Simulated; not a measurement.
Formation enthalpy (eV/atom) along a series of related solids, from PBEsol (plane waves, PAW).

```json
[
 {"solid": "TlBiS2 (R-3m, No. 166)", "PBEsol": "-0.427"},
 {"solid": "TlBiSe2 (R-3m, No. 166; structure not from a measured cell)", "PBEsol": "?"},
 {"solid": "TlBiTe2 (R-3m, No. 166; start mp-27438)", "PBEsol": "-0.276"}
]
```

### Question
What belongs in the gaps?

### Answer

- TlBiSe2 (R-3m, No. 166; structure not from a measured cell), PBEsol: -0.423

Each level is taken at its own relaxed cell. Caveat: the relaxation could not lower the start's symmetry, so the cell can be a saddle point above a distorted one (TlBiSe2, TlBiTe2). The program's density-functional and Hartree–Fock values are scalar-relativistic unless marked +SOC, with PAW data made under PBE.

A start named mp-… is a Materials Project structure, which can be a computed phase never made.
